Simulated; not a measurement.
The input, for the program:

```yaml
crystal:
  periodic: [false, false, false]
  atoms:
    - {symbol: Si, position_ang: [0.000000, 0.000000, 0.000000]}
    - {symbol: F, position_ang: [0.000000, 0.000000, 1.536400]}
basis:
  gaussian: {orbitals: "6-31G*"}
total_charge: 1
magnetization: {spin_polarized: false, initial_magnetization: 2}
hamiltonian: {xc: {name: B3LYP}, pseudopotentials: {relativity: scalar}}
correlation: {method: sc_nevpt2, electrons: outside_noble_gas}
accuracy: high
```

```sh
$ dft run in.yaml --threads 1 --pin off --events-out ev --progress --plain --max-ram 2393MiB
```

Problem. What does the program do with this input?

Solution. Refused. The input was made wrong on purpose (method needs an active space), so the run isn't a sound calculation of what was asked.
```
Error: this correlation method needs an active space: name one as the reference
```

Time and hardware: the CCSD(T)/6-31G* run behind this (2 atoms in its input) lasted 0.03 s of wall time on one thread of Arm Neoverse V1. The host was shared with other jobs. The program was a development build.
